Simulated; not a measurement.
in.yaml

```yaml
crystal:
  periodic: [false, false, false]
  atoms:
    - {symbol: C, position_ang: [0.000000, -0.483473, 1.429863]}
    - {symbol: Na, position_ang: [0.000000, 0.225851, -0.820151]}
    - {symbol: H, position_ang: [0.000000, 0.609737, 1.668173]}
basis:
  gaussian: {orbitals: 6-31G}
magnetization: {spin_polarized: true, initial_magnetization: 0}
correlation: {method: ccsdtq, electrons: outside_noble_gas}
```

```sh
$ dft run in.yaml --threads 1 --pin off --events-out ev --progress --plain --max-ram 2393MiB
```

Log:

```
511 factors; integrals over basis functions are off by at most 2.0e-7 eV
mean field evaluation 1: about -5443.8200 eV, gradient 8.0e0 eV
mean field evaluation 2: about -5443.8450 eV, gradient 8.1e0 eV
mean field evaluation 4: about -5444.3394 eV, gradient 6.2e-1 eV
mean field evaluation 8: about -5444.3473 eV, gradient 1.3e-3 eV
mean field evaluation 16: about -5444.4055 eV, gradient 8.0e-1 eV
mean field evaluation 32: about -5445.1721 eV, gradient 1.3e-6 eV
mean field evaluation 64: about -5444.3473 eV, gradient 1.5e-6 eV
mean field evaluation 96: about -5443.3445 eV, gradient 2.6e-6 eV
mean field evaluation 128: about -5442.0647 eV, gradient 6.4e0 eV
mean field evaluation 160: about -5433.5036 eV, gradient 2.3e1 eV
...
mean field -5445.17210356 eV, -200.1063839356 hartree, gradient 1.3e-6 eV, S^2 0.957401; 31 other end points of the search recorded, 0 dependent functions left out
determinant -5445.17210356 eV, -200.1063839356 hartree, with singles and doubles -5447.44390655 eV, -200.1898711557 hartree
determinant -5445.09251184 eV, -200.1034589938 hartree, with singles and doubles -5447.35976222 eV, -200.1867789085 hartree
determinant -5444.67454302 eV, -200.0880989230 hartree, with singles and doubles -5446.95518348 eV, -200.1719109141 hartree
determinant -5444.66096831 eV, -200.0876000616 hartree, with singles and doubles -5446.97540040 eV, -200.1726538723 hartree
determinant -5443.34454443 eV, -200.0392223763 hartree, with singles and doubles -5445.75332118 eV, -200.1277432891 hartree
determinant -5442.68866158 eV, -200.0151191261 hartree, with singles and doubles -5444.80918899 eV, -200.0930470713 hartree
determinant -5442.63993673 eV, -200.0133285210 hartree, with singles and doubles -5444.42964240 eV, -200.0790989913 hartree
determinant -5442.46215838 eV, -200.0067952871 hartree, with singles and doubles -5444.24603051 eV, -200.0723513788 hartree
determinant -5442.26103269 eV, -199.9994040545 hartree, with singles and doubles -5444.07329814 eV, -200.0660035811 hartree
determinant -5442.18532119 eV, -199.9966217082 hartree, with singles and doubles -5444.85122304 eV, -200.0945917940 hartree
determinant -5442.08503334 eV, -199.9929361975 hartree, with singles and doubles -5444.25352163 eV, -200.0726266722 hartree
determinant -5445.17210356 eV, -200.1063839356 hartree, with singles and doubles -5447.58614888 eV, -200.1950984647 hartree
determinant -5445.09251184 eV, -200.1034589938 hartree, with singles and doubles -5447.55007204 eV, -200.1937726655 hartree
determinant -5444.67454302 eV, -200.0880989230 hartree, with singles and doubles -5447.07090110 eV, -200.1761634580 hartree
determinant -5444.66096831 eV, -200.0876000616 hartree, with singles and doubles -5447.07467883 eV, -200.1763022873 hartree
determinant -5444.34874337 eV, -200.0761260067 hartree, with singles and doubles -5447.04786205 eV, -200.1753167886 hartree
determinant -5444.34732828 eV, -200.0760740030 hartree, with singles and doubles -5447.06056065 eV, -200.1757834537 hartree
determinant -5443.25601442 eV, -200.0359689584 hartree, with singles and doubles -5445.85048226 eV, -200.1313138930 hartree
6 core orbitals not correlated: weight in the atoms' cores, before any rotation towards them, 1.000 or more for the frozen orbitals, at most 0.000 for the correlated occupied ones
reference -5445.17210356 eV, -200.1063839356 hartree; 3, 3 occupied and 15, 15 virtual orbitals, 511 factors
second order -1.70201076 eV of doubles, -0.00000000 eV of singles
...
cycle   3  -2.77352128 eV  change    1.9e-7 eV  update   4.6e-7
cycle   4  -2.77352089 eV  change    3.9e-7 eV  update   2.8e-7
cycle   5  -2.77352052 eV  change    3.7e-7 eV  update   3.4e-7
cycle   6  -2.77352011 eV  change    4.1e-7 eV  update   3.3e-7
cycle   7  -2.77351986 eV  change    2.5e-7 eV  update   2.9e-7
cycle   8  -2.77351967 eV  change    1.9e-7 eV  update   1.9e-7
cycle   9  -2.77351948 eV  change    1.9e-7 eV  update   1.0e-7
cycle  10  -2.77351936 eV  change    1.2e-7 eV  update   7.7e-8
cycle  11  -2.77351922 eV  change    1.5e-7 eV  update   1.1e-7
cycle  12  -2.77351914 eV  change    7.6e-8 eV  update   1.2e-7
WARN: the results are in doubt because among natural orbitals full CI differs from the method by +0.949 eV
Total energy: -5447.94562270 eV, -200.2083088841 hartree
In doubt: among natural orbitals full CI differs from the method by +0.949 eV
```

The determinant's ⟨S²⟩ is 0.96 against 0.00 for a pure state. The T1 diagnostic is 0.100.

Ran on 1 thread of Arm Neoverse N1, shared host: 61 s wall, 0.13 GiB peak host memory.
